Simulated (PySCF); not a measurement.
Computed with delta-SCF UKS SCAN, pcX-2 on the ionised atom, pcseg-1 elsewhere, spin-free X2C (PySCF 2.14.0). Geometries: GFN2-xTB; isolated species, one conformer each. Values against the vacuum level.

Question: Rank by computed C 1s binding energy, lowest first.
A. C5 in `[CH3:1][CH2:2][CH2:3][NH:4][CH:5]=[O:6]`
B. C2 in `[N:1]#[C:2][CH:3]=[S:4]`
C. C2 in `[CH3:1][CH2:2][NH:3][C:4]([CH3:5])=[O:6]`
D. C1 in `[CH3:1][CH2:2][N:3]([CH3:4])[CH:5]=[O:6]`
E. Carbon in `[SiH3]C[PH-]`

Answer: E (284.94 eV), D (290.93 eV), C (291.69 eV), B (293.02 eV), A (293.61 eV).

The highest is bonded to O (double bond), N and H, the lowest to 2 H, P and Si in a species of charge -1; the range is 8.67 eV.

1 of these hole states is spin-contaminated (⟨S²⟩ 0.92, against 0.75; counted from 0.85) and less certain. The basis sets have no added diffuse functions, a weakness for anions.

Timing: 5 timed runs behind this (inputs of 5 to 15 atoms) took 8 to 84 s of wall time each (median 60 s), on one thread (processor not recorded).
